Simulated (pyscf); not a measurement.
Hydrogen abstraction: H₃C–CH₂–Cl + Cl• → H₃C–CH•–Cl + HCl

Gas phase, doublet surface, charge 0. Bonds broken: C2–H7. Bonds formed: H7–Cl9. Structures and frequencies: ωB97X-D3(BJ)/def2-SVP in PySCF.

Transition state (Å):

```xyz
9

C     -0.2952    -0.5950    -0.0987
C      0.1232     0.4961     0.8442
Cl     1.2128     1.6791     0.1899
H     -0.7058    -0.1673    -1.0248
H      0.5702    -1.2280    -0.3568
H     -1.0661    -1.2190     0.3770
H     -0.9838     1.1423     1.1193
H      0.4346     0.1905     1.8523
Cl    -2.4049     1.6053     1.3483
```

One imaginary mode, 941i cm⁻¹; descent along it reached the two sides named.

```tsv
bond	change	reactant side (Å)	saddle	product side
C2–H7	breaks	1.106	1.311	2.134
H7–Cl9	forms	2.402	1.512	1.296
```

Electronic energies relative to the separated reactants (eV):

```
level                   barrier  reaction energy  reverse barrier
----------------------  -------  ---------------  ---------------
ωB97X-D3(BJ)/def2-TZVP    -0.03            -0.09             0.06
PBE/def2-TZVP             -0.47            -0.29            -0.18
r²SCAN/def2-TZVP          -0.39            -0.31            -0.08
B3LYP-D3(BJ)/def2-TZVP    -0.19            -0.11            -0.09
PBE0-D3(BJ)/def2-TZVP     -0.25            -0.19            -0.07
M06-2X/def2-TZVP          -0.01            -0.05             0.04
ωB97M-D3(BJ)/def2-TZVP     0.01            -0.09             0.10
HF/def2-TZVP               0.89            +0.20             0.70
```

With ωB97M-D3(BJ)/def2-TZVP energies and thermal terms (ideal gas, 1 atm, RRHO with modes under 100 cm⁻¹ raised to 100, one conformer, R ln 2 for chiral ones without a mode under 150 cm⁻¹), in eV:

```tsv
T (K)	ΔH‡	ΔG‡	ΔH	ΔG
298	-0.20	0.11	-0.27	-0.40
600	-0.18	0.42	-0.25	-0.54
900	-0.17	0.71	-0.25	-0.69
1200	-0.16	1.00	-0.25	-0.83
```

At ωB97X-D3(BJ)/def2-TZVP, PBE, r²SCAN, B3LYP-D3(BJ), PBE0-D3(BJ), M06-2X this geometry lies under the reactants; that is no barrier but a single point on another level's saddle; such a level's own saddle, if it has one, was not sought. At PBE, r²SCAN, B3LYP-D3(BJ), PBE0-D3(BJ) the saddle lies under the separated products, which points to a path from their complex (located at ωB97X-D3(BJ) alone). This is the saddle that the search found; another between the same sides may lie lower. The angle at the transferred H is 168°. Left out: orbital degeneracy and the spin-orbit lowering of Cl.
